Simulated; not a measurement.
in.yaml

```yaml
crystal:
  periodic: [false, false, false]
  atoms:
    - {symbol: Mo, position_ang: [0.000000, 0.000000, 0.000000]}
    - {symbol: H, position_ang: [0.000000, 0.000000, 3.136000]}
basis:
  gaussian: {orbitals: def2-TZVP}
total_charge: 1
magnetization: {spin_polarized: false, initial_magnetization: 4}
correlation: {method: bccd, electrons: outside_noble_gas}
scf: {lower_state_search: light}
multiplicity: 3
```

```sh
$ dft run in.yaml --threads 1 --pin off --events-out ev --progress --plain --max-ram 2393MiB
```

**Question.** One thing in this input was set wrong on purpose, beside settings that are merely unusual. What is the gravest fault, and what does the program do?

**Answer.** Unknown input key. How the run ends: refused.
```
Error: YAML parse error: error: line 12 column 1: unknown field `multiplicity`, expected one of crystal, accuracy, basis, kpoints, hamiltonian, magnetization, projection, total_charge, correlation, batch, efield, external_charges, scf, relax, neb, saddle, md, ramp, phonons, dielectric, real_time, elastic, magnetic_configurations, gw, evaluate, workflow, output, checkpoint, execution
  --> <input>:12:1
   |
10 | correlation: {method: bccd, electrons: outside_noble_gas}
11 | scf: {lower_state_search: light}
12 | multiplicity: 3
   | ^ unknown field `multiplicity`, expected one of crystal, accuracy, basis, kpoints, hamiltonian, magnetization, projection, total_charge, correlation, batch, efield, external_charges, scf, relax, neb, saddle, md, ramp, phonons, dielectric, real_time, elastic, magnetic_configurations, gw, evaluate, workflow, output, checkpoint, execution
```

The BCCD/def2-TZVP run behind this (2 atoms in its input) lasted 0.03 s of wall time on one thread of Arm Neoverse V1. The host was shared, so the time is rough. The program was a development build.
